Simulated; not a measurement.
## Nudged elastic band run: CH6AlN

The input (input.yaml):

```yaml
crystal:
  periodic: [false, false, false]
  atoms:
    - { symbol: Al, position_ang: [-0.619836, 0.350657, 0.104949] }
    - { symbol: "N", position_ang: [-0.036182, 0.198669, 1.788948] }
    - { symbol: C, position_ang: [0.438121, -0.376516, -1.383667] }
    - { symbol: H, position_ang: [1.414891, -0.796966, -1.065788] }
    - { symbol: H, position_ang: [-2.018706, 1.105555, -0.0838] }
    - { symbol: H, position_ang: [0.834512, -0.25241, 2.079471] }
    - { symbol: H, position_ang: [-0.533262, 0.545, 2.613005] }
    - { symbol: H, position_ang: [-0.120124, -1.182061, -1.909595] }
    - { symbol: H, position_ang: [0.640488, 0.408072, -2.143421] }
magnetization:
  spin_polarized: true
basis:
  gaussian: { orbitals: def2-SVP }
hamiltonian:
  xc: pbe
  dispersion: d4
neb:
  order_check: false
  images: 5
  f_tol: 0.05
  max_iterations: 60
  final_atoms:
    - { symbol: Al, position_ang: [-0.83747833, 0.3792914, -0.29291975] }
    - { symbol: "N", position_ang: [0.40000691, 0.03372739, 1.33412795] }
    - { symbol: C, position_ang: [0.00213488, -0.31420672, -1.74868046] }
    - { symbol: H, position_ang: [1.21771822, -0.48397216, 0.97634634] }
    - { symbol: H, position_ang: [-2.09037794, 1.13753674, 0.34744708] }
    - { symbol: H, position_ang: [0.75438518, 0.88957683, 1.78674331] }
    - { symbol: H, position_ang: [-0.02501353, -0.54004601, 2.07771026] }
    - { symbol: H, position_ang: [-0.40979425, -0.28616465, -2.77295027] }
    - { symbol: H, position_ang: [0.98832088, -0.81574282, -1.70772246] }
  initial_path:
    images:
      - { positions_ang: [[-0.619836, 0.350657, 0.104949], [-0.036182, 0.198669, 1.788948], [0.438121, -0.376516, -1.383667], [1.414891, -0.796966, -1.065788], [-2.018706, 1.105555, -0.0838], [0.834512, -0.25241, 2.079471], [-0.533262, 0.545, 2.613005], [-0.120124, -1.182061, -1.909595], [0.640488, 0.408072, -2.143421]] }
      - { positions_ang: [[-0.74081658, 0.44822503, -0.03883306], [0.07346559, 0.11489908, 1.65093868], [0.40128397, -0.37863294, -1.34524813], [1.13780911, -0.67254593, -0.67557343], [-2.09139308, 1.25139532, -0.08940133], [0.87816974, 0.02292639, 1.9869196], [-0.35415147, 0.12618104, 2.43819387], [-0.07520839, -1.22500288, -1.85508466], [0.7707431, 0.31255489, -2.07180954]] }
      - { positions_ang: [[-0.86179716, 0.54579306, -0.18261512], [0.18311319, 0.03112915, 1.51292936], [0.36444694, -0.38074987, -1.30682927], [0.86072722, -0.54812587, -0.28535886], [-2.16408016, 1.39723564, -0.09500266], [0.92182748, 0.29826278, 1.8943682], [-0.17504094, -0.29263792, 2.26338274], [-0.03029278, -1.26794476, -1.80057431], [0.9009982, 0.21703778, -2.00019808]] }
      - { positions_ang: [[-0.98277773, 0.6433611, -0.32639717], [0.29276078, -0.05264077, 1.37492004], [0.32760992, -0.38286681, -1.2684104], [0.58364533, -0.4237058, 0.10485571], [-2.23676723, 1.54307596, -0.10060399], [0.96548523, 0.57359917, 1.8018168], [0.00406958, -0.71145688, 2.08857161], [0.01462283, -1.31088664, -1.74606397], [1.0312533, 0.12152067, -1.92858662]] }
      - { positions_ang: [[-0.9343446, 0.55533787, -0.31523803], [0.32850949, -0.02385139, 1.36132268], [0.21911824, -0.35998011, -1.42850042], [0.79500296, -0.44379459, 0.39535258], [-2.1879708, 1.40789622, 0.04874637], [0.89511854, 0.67892506, 1.7967923], [-0.00562479, -0.65431992, 2.08495116], [-0.12684953, -0.96931264, -2.0883594], [1.01694249, -0.1909005, -1.85496523]] }
      - { positions_ang: [[-0.88591147, 0.46731464, -0.30407889], [0.3642582, 0.004938, 1.34772531], [0.11062656, -0.33709341, -1.58859044], [1.00636059, -0.46388338, 0.68584946], [-2.13917437, 1.27271648, 0.19809672], [0.82475186, 0.78425094, 1.7917678], [-0.01531916, -0.59718296, 2.08133071], [-0.26832189, -0.62773864, -2.43065484], [1.00263169, -0.50332166, -1.78134385]] }
      - { positions_ang: [[-0.83747833, 0.3792914, -0.29291975], [0.40000691, 0.03372739, 1.33412795], [0.00213488, -0.31420672, -1.74868046], [1.21771822, -0.48397216, 0.97634634], [-2.09037794, 1.13753674, 0.34744708], [0.75438518, 0.88957683, 1.78674331], [-0.02501353, -0.54004601, 2.07771026], [-0.40979425, -0.28616465, -2.77295027], [0.98832088, -0.81574282, -1.70772246]] }
```

Launched with:

```bash
$ dft run input.yaml --threads 2 --pin off --max-ram 3072MiB --backend cpu --events-out ev --progress --plain --runs-dir out
```

Output, in part (warnings, iteration lines, the closing report on the highest movable image, with atoms numbered from 0):

```
NEB end point (image 0): max|allowed force component| = 2.288e-2 eV/Å (the criterion of neb.relax_end_points is 1.000e-2)
NEB end point (image 6): max|allowed force component| = 2.889e-2 eV/Å (the criterion of neb.relax_end_points is 1.000e-2)
NEB iter   1: max|band force component| = 1.184e1 eV/Å  barrier→ = 4.5594 eV  barrier← = 2.3437 eV  Δτ_max = 0.1994 Å  (237 SCF iters)
NEB iter   2: max|band force component| = 1.742e0 eV/Å  barrier→ = 2.9600 eV  barrier← = 0.7442 eV  Δτ_max = 0.2000 Å  (162 SCF iters)
NEB iter   3: max|band force component| = 3.889e0 eV/Å  barrier→ = 2.7747 eV  barrier← = 0.5589 eV  Δτ_max = 0.1018 Å  (152 SCF iters)
NEB iter   4: max|band force component| = 1.308e0 eV/Å  barrier→ = 2.7090 eV  barrier← = 0.4933 eV  Δτ_max = 0.2000 Å  (143 SCF iters)
NEB iter   5: max|band force component| = 1.711e0 eV/Å  barrier→ = 2.7056 eV  barrier← = 0.4898 eV  Δτ_max = 0.1000 Å  (152 SCF iters)
NEB iter   6: max|band force component| = 5.842e-1 eV/Å  barrier→ = 2.6744 eV  barrier← = 0.4586 eV  Δτ_max = 0.1932 Å  (144 SCF iters)
NEB iter   7: max|band force component| = 5.095e-1 eV/Å  barrier→ = 2.7082 eV  barrier← = 0.4924 eV  CI = image 4  Δτ_max = 0.1975 Å  (143 SCF iters)
NEB iter   8: max|band force component| = 8.443e-1 eV/Å  barrier→ = 2.7841 eV  barrier← = 0.5683 eV  CI = image 4  Δτ_max = 0.0990 Å  (151 SCF iters)
NEB iter   9: max|band force component| = 3.311e-1 eV/Å  barrier→ = 2.7565 eV  barrier← = 0.5408 eV  CI = image 4  Δτ_max = 0.0476 Å  (145 SCF iters)
NEB iter  10: max|band force component| = 2.864e-1 eV/Å  barrier→ = 2.7476 eV  barrier← = 0.5318 eV  CI = image 4  Δτ_max = 0.0322 Å  (143 SCF iters)
NEB iter  11: max|band force component| = 6.510e-2 eV/Å  barrier→ = 2.7447 eV  barrier← = 0.5289 eV  CI = image 4  Δτ_max = 0.0141 Å  (143 SCF iters)
NEB iter  12: max|band force component| = 3.436e-2 eV/Å  barrier→ = 2.7439 eV  barrier← = 0.5281 eV  CI = image 4  Δτ_max = 0.0000 Å  (289 SCF iters)
Total energy: -9208.70739566 eV, -338.4137549046 hartree
Atom 0 at    -0.856769     0.669559    -0.240018 Å, force    -0.017554     0.002933     0.016462 eV/Å
Atom 1 at     0.335893     0.106143     1.242931 Å, force     0.010620     0.033553    -0.033897 eV/Å
Atom 2 at     0.179631    -0.446266    -1.328978 Å, force     0.015201    -0.010938    -0.022782 eV/Å
Atom 3 at     0.523239    -0.610654     0.218476 Å, force     0.004313    -0.005151     0.012019 eV/Å
Atom 4 at    -2.296983     1.227806     0.173909 Å, force    -0.004111     0.005344     0.003810 eV/Å
Atom 5 at     1.098486     0.667005     1.648092 Å, force    -0.002571    -0.011443     0.017231 eV/Å
Atom 6 at    -0.053263    -0.485639     1.987725 Å, force    -0.002846    -0.010622    -0.005954 eV/Å
Atom 7 at    -0.176103    -0.973053    -2.236149 Å, force     0.002435     0.001536     0.009421 eV/Å
Atom 8 at     1.245770    -0.154900    -1.465886 Å, force    -0.005486    -0.005213     0.003691 eV/Å
Dipole moment:     0.171927     0.132666     0.618714 e Å
```

The forces met the threshold. Neighbouring images differ by up to 1.8 eV, so the band resolves the path poorly. A vibrational analysis at the climbing image gives one clearly imaginary mode, 1299i cm⁻¹: a first-order saddle point. The orbitals stay closed-shell, which can raise the energy where a bond breaks towards radicals; this wasn't checked here.

Final band (atoms are numbered from 1 in the order of the input):

```csv
image,path coordinate (Å),energy (kJ/mol),C3–H4 (Å),N2–H4 (Å)
0,0.00,0.0,1.11,3.35
1,0.93,0.8,1.11,3.33
2,1.85,22.6,1.11,2.89
3,2.78,91.4,1.13,2.33
4,3.71,264.7,1.59,1.26
5,4.62,223.5,2.40,1.04
6,5.53,213.8,2.99,1.03
```

Time of the run: 2.7 min on 2 threads of Arm Neoverse N1, with other jobs on the host, peak memory 0.16 GiB.
